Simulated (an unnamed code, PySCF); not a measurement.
## Band gap of rock-salt MgS at several levels of theory

No measured gap is given here.

| level (code) | value (eV) | cell (Å³/atom) |
|---|---|---|
| LDA (unnamed code) | ? | 17.61 |
| PBE (unnamed code) | 2.79 (indirect) | 17.61 |
| rVV10 (unnamed code) | 2.70 | 17.97 |
| r²SCAN (unnamed code) | 3.46 (indirect) | 17.61 |
| HSE06 (unnamed code) | 3.80 (indirect) | 17.61 |
| Hartree–Fock (PySCF) | 10.47 ± 0.1 | 17.61 |
| G0W0@PBE+SOC (unnamed code) | ? | 17.61 |
| G0W0@PBE0 (unnamed code) | 5.06 ± 0.003 (indirect) | 17.61 |

What belongs in the gaps?


- LDA (unnamed code), value (eV): 2.56 (indirect)
- G0W0@PBE+SOC (unnamed code), value (eV): 4.35 ± 0.002

Computed values are for a static lattice.  A ± on a computed value is a rough bar: the spread of its extrapolation, a floor set from checks against published values, or a statistical error. rVV10: the gap is read on the k mesh or supercell of the run alone and can be too large. G0W0@PBE0: GW on a hybrid start was not checked against another program. Values are at the measured cell; rVV10 at the level's own relaxed cell. Cutoffs and k meshes differ between the levels. The unnamed code's density-functional and Hartree–Fock values are scalar-relativistic unless marked +SOC, with PAW data made under PBE.
